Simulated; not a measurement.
The input, for the program:

```yaml
crystal:
  periodic: [false, false, false]
  atoms:
    - {symbol: Si, position_ang: [0.000000, 0.074243, 1.526176]}
    - {symbol: Ge, position_ang: [0.000000, -0.006776, -0.638930]}
    - {symbol: H, position_ang: [0.000000, -0.273922, 2.841890]}
    - {symbol: H, position_ang: [0.000000, -1.306465, 0.678582]}
basis:
  gaussian: {orbitals: def2-SVP}
correlation: {method: sc_nevpt2, electrons: outside_noble_gas, active_space: {window: {electrons: 2, orbitals: 2}, states: [{multiplicity: 1, irrep: E1u, weights: [1]}]}}
```

```sh
$ dft run in.yaml --threads 1 --pin off --events-out ev --progress --plain --max-ram 2393MiB
```

Question: One thing in this input was set wrong on purpose, beside settings that are merely unusual. What is the gravest fault, and what does the program do?

Answer: Irrep not in the group. How the run ends: stopped by an error.
```
the irreps are read with x along [0.000, 1.000, 0.000], y along [0.000, 0.000, 1.000] and z along [1.000, 0.000, 0.000] of the geometry given
968 factors; integrals over basis functions are off by at most 2.1e-7 eV
mean field evaluation 1: about -64354.5128 eV, gradient 9.0e0 eV
mean field evaluation 2: about -64354.5194 eV, gradient 9.1e0 eV
mean field evaluation 4: about -64355.0576 eV, gradient 2.0e0 eV
mean field evaluation 8: about -64355.0722 eV, gradient 6.0e-4 eV
mean field -64355.07220892 eV, -2365.0052822432 hartree, gradient 2.5e-6 eV, S^2 0.000000; 0 other end points of the search recorded, 0 dependent functions left out; unrestricted orbitals would lower it
reference -64355.07220892 eV, -2365.0052822432 hartree; 24, 24 occupied and 36, 36 virtual orbitals, 968 factors
Error: the irrep E1u is not accepted for these orbitals, which take A', A'', or 1 to 2
```

The run behind this (4 atoms in its input) lasted 0.84 s of wall time on one thread of Arm Neoverse V1. The host was shared, and the program was a development build.
